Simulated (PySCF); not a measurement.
Molecule: C4H5, charge 0, multiplicity 2. SMILES: C1CC1=[CH]
Geometry: optimised at B3LYP-D3(BJ)/def2-TZVP (unnamed code).

Wanted: atomisation energy, in kcal/mol. Terms: atomisation electronic, to ground-state atoms; spin-orbit terms left out; no dispersion term unless named; non-relativistic; six Cartesian d functions in 6-31G* and its kin unless marked 5d; UHF or UKS for open shells. Ab initio and DFT rows: single points at B3LYP-D3(BJ) geometries (unnamed code).

```tsv
species	coefficient	E at M06-2X/6-31G* (5d) (PySCF), Eh	E at M06-2X/def2-TZVPD (PySCF), Eh
[CH]=C1CC1	-1	-155.19913	-155.26453
C atom	+4	-37.82757	-37.84258
H atom	+5	-0.49667	-0.49815
```

 1 Eh = 627.5095 kcal/mol.

Question: Work the quantity out at each level.

Answer: 
- M06-2X/6-31G* (5d): the sum of coefficient times E is 1.40550 Eh, or 881.96 kcal/mol. Result: 882.0 kcal/mol.
- M06-2X/def2-TZVPD: the sum of coefficient times E is 1.40346 Eh, or 880.68 kcal/mol. Result: 880.7 kcal/mol.
